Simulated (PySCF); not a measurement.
# From a raw peak list to a structure

Formula C$_{3}$H$_{4}$O$_{2}$. The spectrum was simulated from the full spin Hamiltonian at 90 MHz with 0.6 Hz Lorentzian lines, from shifts rounded to 0.01 ppm and J to 0.1 Hz, couplings under 1 Hz left out.

Maxima in ppm (height), grouped by integral:
2H: 4.026 (42), 4.019 (43), 3.953 (100), 3.887 (68), 3.883 (69), 3.832 (2)
2H: 3.388 (2), 3.337 (69), 3.333 (68), 3.267 (100), 3.201 (43), 3.194 (42)

13C{1H} NMR (computed): δ 174.1, 60.9, 41.6.

PySCF calculation with spin–spin couplings from B3LYP/pcJ-1, PBE0-D3(BJ)/def2-SVP geometry and GIAO B3LYP/pcSseg-2 shieldings; fast rotation and ring inversion assumed for equivalent nuclei, gas phase, no relativistic terms, a single conformation.

δ = σ(ref) − σ, references computed at the same level: 1H and 13C against TMS.

Task: Analyse the multiplets.

Result: 1H NMR (90 MHz, computed): δ 3.95 (m, 2H), 3.27 (m, 2H). These are first-order names from the parameters used; overlap and second-order distortion can hide them in the list.

Task: What is the compound?

Result: SMILES O=C1CCO1.

Atom-mapped SMILES (the numbers label the heavy atoms): `[O:1]=[C:2]1[CH2:3][CH2:4][O:5]1`; H(Xn) means a hydrogen on atom n.

- δ 3.95: H(C4), hydrogen on an sp3 CH2 bonded to O, coupled to H(C3) (7.5 Hz), H(C3) (4.9 Hz).
- δ 3.27: H(C3), hydrogen on an sp3 CH2 α to a carbonyl, coupled to H(C4) (7.5 Hz), H(C4) (4.9 Hz).

The shifts were computed for this structure.

Multiplet labels drop couplings under 1 Hz and merge nearly equal ones. Couplings among chemically equivalent protons are left out too, so labels in AA′BB′ or AA′XX′ sets are apparent multiplicities. Unscaled 3J(H,H) at this level run about 10 % above measured values. Shifts are as computed. Against solution values, carbons near 30 ppm lie about +3 ppm off and those near 130 ppm about +8 ppm. Of 1211 compounds with measured shifts, 218 miss one by over three times the rms of a fit or turn the order of signals round; such compounds aren't used in these exercises. Only one conformer was computed, so three-bond couplings in flexible chains and rings are approximate.

Wall time of the runs with 9 atoms in the input: B3LYP/pcJ-1 indirect spin-spin coupling, 26 s; B3LYP/pcSseg-2 NMR shielding, 28 s. They ran on one thread (processor not recorded). Each time covers all that its run computed.
